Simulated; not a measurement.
Breaking the F1–H2 bond in HF (multiplicity 1 held). Energies count from the point at 0.925 Å.


U- levels take the lowest unrestricted solution at each point, which mixes spins at long bonds. Active spaces are followed from rest. Curves can end on different states.

Correlated levels freeze the cores.

Codes used: the program.

Task: Predict the energy at R = 3.698 Å from FIC-NEVPT4(SD) on CASSCF(8,5)/cc-pVTZ.

Result: 5.92 eV

Task: What is the computed energy at R = 3.698 Å (U-PBE/cc-pVTZ)?

Result: 5.96 eV

Task: Give the energy at R = 3.698 Å at the level U-HF/cc-pVTZ.

Result: 4.14 eV

Doubts at one or more of the structures used: a spin-contaminated determinant (U-HF/cc-pVTZ, U-PBE/cc-pVTZ).
